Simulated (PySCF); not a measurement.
Gas-phase reaction: 2 C2HF3 + C4H10 (n-butane) ⇌ 2 CHF3 + 2 C3H5 (allyl)

Energies from PySCF, thermal terms from the rigid-rotor harmonic-oscillator model, ideal gas at 1 bar. S°(298 K) at PBE0/def2-TZVP differs from the NASA 1993 table for C4H10 (n-butane) (-9 J/mol/K), C3H5 (allyl) (-17 J/mol/K); whether the harmonic model or the table's entry is off was not settled. † marks an energy on the PBE0/def2-TZVP geometry and frequencies; other levels use their own. CCSD(T) freezes the core. 6-31G* has spherical d functions here. Open shells (unrestricted): C3H5 (allyl) (multiplicity 2); the rest are closed-shell singlets. B3LYP is the form with VWN-RPA correlation. CCSD(T) isn't extrapolated to the basis-set limit. The harmonic model lacks anharmonicity and excited electronic states, which grow with temperature; levels with a mode under 35 cm⁻¹ are left out. Internal rotation in C4H10 (n-butane) is treated as a harmonic vibration of one conformer, which makes the entropy rough. Warning, spin contamination: C3H5 (allyl) (CCSD(T)/def2-SVP†, HF/def2-TZVP†).

ΔH° and ΔS° at 298 K: B3LYP/6-31G* 66 kJ, 150 J/K; CCSD(T)/def2-SVP† 58 kJ, 151 J/K; HF/def2-TZVP† -116 kJ, 151 J/K; M06-2X/def2-TZVP† 80 kJ, 151 J/K; PBE/def2-SVP 96 kJ, 150 J/K; PBE/def2-TZVP† 77 kJ, 151 J/K.

Problem. With the heat capacities included, give log10 K (1 bar) at 800, 1000, 1200, 1400, 2500 K from B3LYP/6-31G*, CCSD(T)/def2-SVP†, HF/def2-TZVP†, M06-2X/def2-TZVP†, PBE/def2-SVP, PBE/def2-TZVP†.

Solution. 
| T (K) | B3LYP/6-31G* | CCSD(T)/def2-SVP† | HF/def2-TZVP† | M06-2X/def2-TZVP† | PBE/def2-SVP | PBE/def2-TZVP† |
|---|---|---|---|---|---|---|
| 800 | 3.5 | 4.0 | 15.4 | 2.6 | 1.5 | 2.8 |
| 1000 | 4.3 | 4.8 | 13.9 | 3.6 | 2.8 | 3.8 |
| 1200 | 4.9 | 5.2 | 12.8 | 4.3 | 3.5 | 4.4 |
| 1400 | 5.3 | 5.6 | 12.1 | 4.8 | 4.1 | 4.9 |
| 2500 | 6.1 | 6.3 | 9.9 | 5.9 | 5.4 | 5.9 |
